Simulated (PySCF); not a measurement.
Gas-phase reaction: 2 C6H6 + 6 H2 → 3 C4H8 (1-butene)

Method: PySCF energies (xtb for GFN2) plus ideal-gas RRHO corrections (1 bar). 'Table' is the NASA 1993 thermochemical table (part measured, part estimated). † marks an energy on the PBE0/def2-TZVP geometry and frequencies; other levels use their own. All species are closed-shell singlets.

ωB97M-V/def2-TZVP† gives ΔH°(298 K) = -176.0 kJ.

**Question.** What does GFN2-xTB give, and where does the table lie?

**Answer.** GFN2-xTB: -256.6 kJ. Table: -167.4 kJ.
